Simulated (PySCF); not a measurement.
Molecule: `Cc1[cH+]c1F`, [C4H4F]+.

Bonds (- single, = double, # triple, : aromatic): C1-C2, C2-C3, C3-C4, C4-F5, C4=C2. C1 carries H6, H7, H8; C3 carries H9. Formal charges: C3 +1.

Total charge +1.

Frames of a GFN2-xTB Langevin trajectory at 300 K; GIAO PBE0/pcSseg-1 shieldings in PySCF, gas phase, non-relativistic; equivalent atoms averaged within each frame.

Chemical shifts δ = σref − σ; $^{13}$C (186.93 ppm), $^{1}$H (31.72 ppm) against TMS; CFCl3 for $^{19}$F (170.95 ppm), all at this level. The references are static minima.

Question: How do the shifts (ppm) fluctuate along the trajectory?

Answer: 
```
         time (fs)     C2     C4     C3    C1     F5    H9  H6/H7/H8
optimised geometry  185.2  186.2  163.3  15.0  -54.9  9.06      3.78
               250  189.7  183.9  148.9  11.6  -66.1  8.78      3.37
               425  196.5  183.1  163.8  19.1  -48.0  8.79      4.24
               625  186.1  188.1  171.4  16.9  -42.7  9.38      4.19
               800  179.1  191.2  170.5  16.3  -47.0  9.50      3.78
              1000  178.9  190.1  162.1  16.3  -61.3  8.69      4.01
    mean of frames  186.1  187.3  163.3  16.0  -53.0  9.03      3.92
standard deviation    7.4    3.6    9.0   2.7   10.1  0.38      0.36
```

5 frames give an uncertainty of the mean of about the standard deviation over 2.2 at best, since frames this close in time may not be independent; classical motion lacks zero-point vibration, and the reference would need the same averaging.

Run times: 6 timed runs behind this (PBE0/pcSseg-1 NMR shielding; inputs of 9 atoms) took 4.3 to 17 s of wall time each (median 4.3 s), on one thread (processor not recorded).
